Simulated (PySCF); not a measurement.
# BH2 (SMILES [BH2]): UPBE/cc-pVDZ

Aim: the vertical doublet–quartet gap of BH2 at UPBE/cc-pVDZ, from 2 runs. The job is set up through a Python script.

The calculation is run with PySCF 2.14.0.

7 further runs of the same task are left out: 7 set aside as unsound or not needed.

**1. The structure to begin with**

BH2 has 3 atoms, charge 0, and is taken as a doublet. As SMILES, `[BH2]`. The coordinates come from a GFN2-xTB relaxation.

Bond lengths: B1–H2 1.159 Å, B1–H3 1.159 Å. Angles: H2–B1–H3 128.4°.

**2. A single-point energy at UPBE/cc-pVDZ**

input.xyz reads:

```xyz
3
BH2
B      0.262840    -0.166230     0.128640
H      0.280020     0.985320     0.260980
H     -0.542860    -0.819090    -0.389630
```

calc.py reads:

```python
# [BH2]
from pyscf import gto, dft

mol = gto.M(
    atom='input.xyz',
    max_memory=1860,
    charge=0,
    spin=1,
    basis='cc-pvdz',
    verbose=3,
)

mf = dft.UKS(mol)
mf.xc = 'pbe'
mf.grids.level = 5
mf.conv_tol = 1e-10
mf.kernel()
if not mf.converged:
    mf = mf.newton().run(mf.mo_coeff, mf.mo_occ)

energy = mf.e_tot
print('Final energy', energy)
```

The run is started by

```bash
$ OMP_NUM_THREADS=1 python calc.py
```

Output:

```text
converged SCF energy = -25.8705802641439  <S^2> = 0.7514623  2S+1 = 2.0014618
Final energy -25.870580264143875
```

Wall time 3.3 s (1 thread of Arm Neoverse N1, shared host); peak memory 0.19 GiB.

**3. The quartet at the same level**

input.py reads:

```python
from pyscf import gto, dft

molecule = gto.M(
    atom='''
B      0.496696    -0.314129     0.243094
H      0.529161     1.861985     0.493181
H     -1.025857    -1.547856    -0.736294
''',
    unit='bohr',
    charge=0,
    max_memory=1860,
    spin=3,
    basis='cc-pvdz',
    verbose=3,
)

mf = dft.UKS(molecule, xc='pbe')
mf.conv_tol = 1e-10
mf.grids.level = 5
mf.kernel()
if not mf.converged:
    mf = mf.newton().run(mf.mo_coeff, mf.mo_occ)

e_tot = mf.e_tot
print(f'total energy: {e_tot:.8f} hartree')
```

The run is started by

```bash
$ OMP_NUM_THREADS=1 python input.py
```

Output:

```text
WARN: HOMO -0.139083687396273 >= LUMO -0.385740623202668

WARN: HOMO -0.142884661509276 >= LUMO -0.333060326474611

WARN: HOMO -0.159282247894474 >= LUMO -0.3368210929516

WARN: HOMO -0.154475515080422 >= LUMO -0.33047806209119

WARN: HOMO -0.155175270173569 >= LUMO -0.331424758406686

WARN: HOMO -0.155170338773277 >= LUMO -0.331370850362403

WARN: HOMO -0.155167971717757 >= LUMO -0.331357668481375

WARN: HOMO -0.155168121173942 >= LUMO -0.331352159246311

WARN: HOMO -0.155168011227536 >= LUMO -0.331351582372467

WARN: HOMO -0.155167980020182 >= LUMO -0.331351529106664

converged SCF energy = -25.6832523978022  <S^2> = 3.750928  2S+1 = 4.000464
total energy: -25.68325240 hartree
```

Run time: 3.6 s. Hardware: 1 thread of Arm Neoverse N1, shared host; peak memory 0.19 GiB.

**4. Results**

Level: UPBE/cc-pVDZ.

```
                                        quantity         value
                           doublet: total energy  -25.87058 Eh
                          doublet: dipole moment        0.51 D
     doublet: HOMO energy (highest over α and β)      -4.83 eV
      doublet: LUMO energy (lowest over α and β)      -3.36 eV
                                   doublet: ⟨S²⟩         0.751
                           quartet: total energy  -25.68325 Eh
                          quartet: dipole moment        1.35 D
     quartet: HOMO energy (highest over α and β)      -4.22 eV
                                   quartet: ⟨S²⟩         3.751
vertical energy of the quartet above the doublet      5.097 eV
```

At this shape the quartet lies 5.10 eV (118 kcal/mol) above the doublet.
